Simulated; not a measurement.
## Zone-centre TO phonon frequency of rock-salt YN at several levels of theory

No measured frequency is given for comparison. All runs hold the band fillings fixed, as in an insulator. The LDA run was flagged as metallic, so its frequency is for an imposed insulating filling, not for a metal's own ground state.

| level (code) | value (cm⁻¹) | cell (Å³/atom) |
|---|---|---|
| LDA | (withheld) | 14.50 |
| PBE | 172 | 14.76 |
| r²SCAN | 198 | 14.67 |

Some entries are withheld; supply them.


- LDA, value (cm⁻¹): 156

PBE and r²SCAN values are at the level's own relaxed cell, the LDA value at the measured cell. Cutoffs and k meshes differ between the levels. The program's density-functional and Hartree–Fock values are scalar-relativistic unless marked +SOC, with PAW data made under PBE.
